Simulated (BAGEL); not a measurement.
**CH4MgO (SMILES C[O][MgH]) at HF/aug-cc-pVDZ (density fitting with qzvpp-jkfit)**

What is the vertical singlet–triplet gap of CH4MgO at HF/aug-cc-pVDZ (density fitting with qzvpp-jkfit)? 

Program for the calculation: BAGEL 1.2.2.

27 further runs of the same task are left out: 1 that didn't finish, 26 set aside as unsound or not needed.

## (1) The structure to begin with

The species is CH4MgO (7 atoms), meant as a singlet with charge 0. SMILES: `C[O][MgH]`. The coordinates come from a PBE0-D4/def2-TZVP relaxation.

Bond lengths: C1–O2 1.376 Å, O2–Mg3 1.763 Å, C1–H4 1.100 Å, C1–H5 1.100 Å, C1–H6 1.100 Å, Mg3–H7 1.690 Å. Angles: C1–O2–Mg3 180.0°, O2–C1–H4 111.8°, O2–C1–H5 111.8°, O2–C1–H6 111.8°, O2–Mg3–H7 180.0°, H4–C1–H5 107.0°, H4–C1–H6 107.0°, H5–C1–H6 107.0°.

## (2) A single-point energy at HF/aug-cc-pVDZ (density fitting with qzvpp-jkfit)

File input.json:

```json
{ "bagel" : [

{
  "title" : "molecule",
  "basis" : "aug-cc-pvdz.json",
  "df_basis" : "qzvpp-jkfit",
  "angstrom" : true,
  "geometry" : [
    { "atom" : "C", "xyz" : [   -0.635000,    0.951300,   -0.089400 ] },
    { "atom" : "O", "xyz" : [    0.128300,   -0.189100,    0.009300 ] },
    { "atom" : "Mg", "xyz" : [    1.107300,   -1.649800,    0.135000 ] },
    { "atom" : "H", "xyz" : [   -0.913300,    1.167900,   -1.131200 ] },
    { "atom" : "H", "xyz" : [   -0.101600,    1.834300,    0.291900 ] },
    { "atom" : "H", "xyz" : [   -1.570400,    0.867800,    0.483200 ] },
    { "atom" : "H", "xyz" : [    2.046100,   -3.050400,    0.255500 ] }
  ]
},
{
  "title" : "hf"
},
{
  "title" : "print",
  "file" : "orbitals.molden",
  "orbitals" : true
}

]}
```

The basis set aug-cc-pVDZ is read from a file made from the Basis Set Exchange's data (not shown).

Command:

```sh
$ BAGEL_NUM_THREADS=1 BAGEL input.json > input.out
```

Output:

```text
* using 1 threads per process

  ===============================================================
  ===============================================================

  *** Geometry ***

  { "atom" : "C", "xyz" : [     -1.199976,      1.797696,     -0.168942 ] },
  { "atom" : "O", "xyz" : [      0.242452,     -0.357347,      0.017574 ] },
  { "atom" : "Mg", "xyz" : [      2.092494,     -3.117670,      0.255113 ] },
  { "atom" : "H", "xyz" : [     -1.725887,      2.207011,     -2.137658 ] },
  { "atom" : "H", "xyz" : [     -0.191996,      3.466325,      0.551611 ] },
  { "atom" : "H", "xyz" : [     -2.967626,      1.639904,      0.913116 ] },
  { "atom" : "H", "xyz" : [      3.866569,     -5.764421,      0.482825 ] },

  Number of auxiliary basis functions:      336

  Since a DF basis is specified, we compute 2- and 3-index integrals:
    o Being stored without compression. Storage requirement is 0.032 GB

  Number of basis functions:      109
  Number of electrons      :       30

    * METHOD: MOLECULE                             0.14

  *** RHF ***

  === Nuclear Repulsion ===
    86.2505543139

      * DIIS with orbital gradients will be used.

  === RHF iteration (aug-cc-pvdz.json) ===
      0       -314.41578123          0.02045558           0.04
      1       -314.56711040          0.01650163           0.04
      2       -314.68946375          0.00196768           0.04
      3       -314.69186393          0.00089909           0.04
      4       -314.69231589          0.00013315           0.04
      5       -314.69232925          0.00001941           0.04
      6       -314.69232960          0.00000461           0.04
      7       -314.69232962          0.00000134           0.04
      8       -314.69232962          0.00000032           0.04
      9       -314.69232962          0.00000014           0.04
     10       -314.69232962          0.00000003           0.04
     11       -314.69232962          0.00000001           0.04
     12       -314.69232962          0.00000000           0.04
    * SCF iteration converged.

    * Permanent dipole moment:
           (    0.037389,    -0.056109,     0.004941) a.u.

    * METHOD: HF                                   0.62

    * METHOD: PRINT                                0.03

  ===============================================================
```

It took 0.97 s on 1 thread of Arm Neoverse V1, shared host; peak memory 0.1 GiB.

## (3) The triplet

File hf.json:

```json
{ "bagel" : [

{
  "title" : "molecule",
  "basis" : "aug-cc-pvdz.json",
  "df_basis" : "qzvpp-jkfit",
  "angstrom" : true,
  "geometry" : [
    { "atom" : "C", "xyz" : [      -0.635000,       0.951300,      -0.089400 ] },
    { "atom" : "O", "xyz" : [       0.128300,      -0.189100,       0.009300 ] },
    { "atom" : "Mg", "xyz" : [       1.107300,      -1.649800,       0.135000 ] },
    { "atom" : "H", "xyz" : [      -0.913300,       1.167900,      -1.131200 ] },
    { "atom" : "H", "xyz" : [      -0.101600,       1.834300,       0.291900 ] },
    { "atom" : "H", "xyz" : [      -1.570400,       0.867800,       0.483200 ] },
    { "atom" : "H", "xyz" : [       2.046100,      -3.050400,       0.255500 ] }
  ]
},

{
  "title" : "uhf",
  "nopen" : 2
},

{
  "title" : "print",
  "file" : "orbitals.molden",
  "orbitals" : true
}

]}
```

The basis set aug-cc-pVDZ is read from a file made from the Basis Set Exchange's data (not shown).

Command:

```sh
$ BAGEL_NUM_THREADS=1 BAGEL hf.json > hf.out
```

Output:

```text
* using 1 threads per process

  ===============================================================
  ===============================================================

  *** Geometry ***

  { "atom" : "C", "xyz" : [     -1.199976,      1.797696,     -0.168942 ] },
  { "atom" : "O", "xyz" : [      0.242452,     -0.357347,      0.017574 ] },
  { "atom" : "Mg", "xyz" : [      2.092494,     -3.117670,      0.255113 ] },
  { "atom" : "H", "xyz" : [     -1.725887,      2.207011,     -2.137658 ] },
  { "atom" : "H", "xyz" : [     -0.191996,      3.466325,      0.551611 ] },
  { "atom" : "H", "xyz" : [     -2.967626,      1.639904,      0.913116 ] },
  { "atom" : "H", "xyz" : [      3.866569,     -5.764421,      0.482825 ] },

  Number of auxiliary basis functions:      336

  Since a DF basis is specified, we compute 2- and 3-index integrals:
    o Being stored without compression. Storage requirement is 0.032 GB

  Number of basis functions:      109
  Number of electrons      :       30

    * METHOD: MOLECULE                             0.14

  *** Open-shell HF ***

  === Nuclear Repulsion ===
    86.2505543139

      * DIIS with orbital gradients will be used.

  === UHF iteration (aug-cc-pvdz.json) ===
      0       -313.99195764          0.04753659           0.08
      1       -313.70357508          0.08069462           0.08
      2       -313.65961521          0.06262229           0.08
      3       -314.41570514          0.02329327           0.08
      4       -314.51679709          0.00567552           0.08
      5       -314.52506651          0.00228565           0.08
      6       -314.52830364          0.00048444           0.08
      7       -314.52873401          0.00022993           0.08
      8       -314.52886448          0.00009711           0.08
      9       -314.52888821          0.00004315           0.08
     10       -314.52889449          0.00001586           0.08
     11       -314.52889544          0.00000766           0.09
     12       -314.52889559          0.00000535           0.08
     13       -314.52889566          0.00000424           0.08
     14       -314.52889570          0.00000350           0.08
     15       -314.52889573          0.00000301           0.08
     16       -314.52889578          0.00000206           0.08
     17       -314.52889582          0.00000082           0.08
     18       -314.52889582          0.00000043           0.08
     19       -314.52889582          0.00000023           0.08
     20       -314.52889582          0.00000016           0.08
     21       -314.52889582          0.00000010           0.08
     22       -314.52889582          0.00000008           0.08
     23       -314.52889582          0.00000006           0.08
     24       -314.52889582          0.00000003           0.08
     25       -314.52889582          0.00000002           0.08
     26       -314.52889582          0.00000002           0.08
     27       -314.52889582          0.00000001           0.08
     28       -314.52889582          0.00000001           0.08
     29       -314.52889582          0.00000001           0.08
     30       -314.52889582          0.00000001           0.08
     31       -314.52889582          0.00000001           0.08
     32       -314.52889582          0.00000001           0.08
    * SCF iteration converged.

    * S^2 (UHF) is 2.0146

    * Permanent dipole moment:
           (    1.342515,    -2.023539,     0.183427) a.u.

    * METHOD: UHF                                  2.81

    * METHOD: PRINT                                0.03

  ===============================================================
```

Wall time 3.3 s (1 thread of Arm Neoverse V1, shared host); peak memory 0.1 GiB.

## (4) Summary of results

At HF/aug-cc-pVDZ (density fitting with qzvpp-jkfit):

| quantity | value |
| --- | --- |
| singlet: total energy | -314.69233 Eh |
| singlet: dipole moment | 0.17 D |
| singlet: HOMO energy | -10.88 eV |
| singlet: LUMO energy | 0.56 eV |
| singlet: HOMO–LUMO gap | 11.43 eV |
| triplet: total energy | -314.52890 Eh |
| triplet: dipole moment | 6.19 D |
| triplet: ⟨S²⟩ | 2.015 |
| vertical energy of the triplet above the singlet | 4.447 eV |

What this shows: At this shape the triplet lies 4.45 eV (429 kJ/mol) above the singlet.
